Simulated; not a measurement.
# AlO (oxoaluminum) at UB3LYP/6-31G

Aim: the vertical ionisation energy of AlO (oxoaluminum) at UB3LYP/6-31G, from 2 runs. 

The results are computed with an electronic-structure code.

48 further runs of the same task are left out: 2 that didn't finish, 46 set aside as unsound or not needed.

**1. Starting point**

AlO has 2 atoms, charge 0, and is taken as a doublet. As SMILES, `[O]=[Al]`. Geometry: relaxed at PBE0-D4/def2-TZVP.

Bond lengths: O1–Al2 1.620 Å.

**2. The energy at UB3LYP/6-31G**

The input, molecule.yaml:

```yaml
crystal:
  periodic: [false, false, false]
  atoms:
    - {symbol: O, position_ang: [0.000000, -0.000000, -0.024920]}
    - {symbol: Al, position_ang: [-0.000000, 0.000000, 1.594970]}
basis:
  gaussian:
    orbitals: 6-31G
accuracy: high
magnetization:
  spin_polarized: true
  initial_magnetization: 1
hamiltonian:
  xc: {name: B3LYP}
```

Started as:

```sh
dft run molecule.yaml --threads 1 --pin off --max-ram 3480MiB --events-out events.jsonl --progress --plain --runs-dir runs
```

Log:

```text
Warning: RAYON_NUM_THREADS=1 ignored (pool sized by the plan → 1); use --threads N
Functional definition: B3LYP
  name "B3LYP"
  parameter a0 = 0.2
  parameter ax = 0.72
  parameter ac = 0.81
  exchange = (1 - a0 - ax)*slater_x + ax*b88_x + a0*exact_x
  correlation = (1 - ac)*vwn_rpa_c + ac*lyp_c
414 factors; integrals over basis functions are off by at most 2.8e-9 eV
mean field evaluation 1: about -8628.9536 eV, gradient 5.1e1 eV
mean field evaluation 2: about -8447.1905 eV, gradient 1.3e2 eV
mean field evaluation 4: about -8641.5769 eV, gradient 3.0e0 eV
mean field evaluation 8: about -8641.6987 eV, gradient 4.6e-1 eV
mean field evaluation 16: about -8641.7149 eV, gradient 6.1e-5 eV
mean field -8641.71494484 eV, -317.5771666580 hartree, gradient 6.8e-8 eV, S^2 0.756634; 1 other end points of the search recorded, 0 dependent functions left out
reference -8641.71497100 eV, -317.5771676193 hartree; 11, 10 occupied and 11, 12 virtual orbitals, 414 factors
Total energy: -8641.71497100 eV, -317.5771676193 hartree
```

It took 1.2 s on 1 thread of Intel Xeon Platinum 8488C (Sapphire Rapids), shared host; peak memory 0.12 GiB.

**3. The singlet cation**

The input, job.yaml:

```yaml
crystal:
  periodic: [false, false, false]
  atoms:
    - {symbol: O, position_ang: [0.000000, -0.000000, -0.024920]}
    - {symbol: Al, position_ang: [-0.000000, 0.000000, 1.594970]}
basis:
  gaussian:
    orbitals: 6-31G
total_charge: 1
hamiltonian:
  xc: {name: B3LYP}
accuracy: high
```

Started as:

```sh
dft run job.yaml --threads 1 --pin off --max-ram 3480MiB --events-out events.jsonl --progress --plain --runs-dir runs
```

Log:

```text
Warning: RAYON_NUM_THREADS=1 ignored (pool sized by the plan → 1); use --threads N
Functional definition: B3LYP
  name "B3LYP"
  parameter a0 = 0.2
  parameter ax = 0.72
  parameter ac = 0.81
  exchange = (1 - a0 - ax)*slater_x + ax*b88_x + a0*exact_x
  correlation = (1 - ac)*vwn_rpa_c + ac*lyp_c
414 factors; integrals over basis functions are off by at most 2.8e-9 eV
mean field evaluation 1: about -8595.8280 eV, gradient 1.2e2 eV
mean field evaluation 2: about -8378.0872 eV, gradient 2.0e2 eV
mean field evaluation 4: about -8623.6236 eV, gradient 5.5e1 eV
mean field evaluation 8: about -8631.3050 eV, gradient 1.3e-1 eV
mean field evaluation 16: about -8631.3036 eV, gradient 8.4e-7 eV
mean field -8631.30361509 eV, -317.1945573470 hartree, gradient 1.9e-8 eV, S^2 0.000000; 0 other end points of the search recorded, 0 dependent functions left out
reference -8631.30364327 eV, -317.1945583825 hartree; 10, 10 occupied and 12, 12 virtual orbitals, 414 factors
Total energy: -8631.30364327 eV, -317.1945583825 hartree
```

Wall time 0.62 s (1 thread of Intel Xeon Platinum 8488C (Sapphire Rapids), shared host); peak memory 0.1 GiB.

**4. Summary of results**

Level: UB3LYP/6-31G.

| quantity | value |
| --- | --- |
| doublet AlO: total energy | -317.57717 Eh |
| doublet AlO: ⟨S²⟩ | 0.757 |
| singlet cation: total energy | -317.19456 Eh |
| vertical ionisation energy (to the singlet cation) | 10.411 eV |

In words: Removing an electron at fixed nuclei costs 10.41 eV (1005 kJ/mol). Only the singlet of the ionised species was computed; a triplet could lie lower.
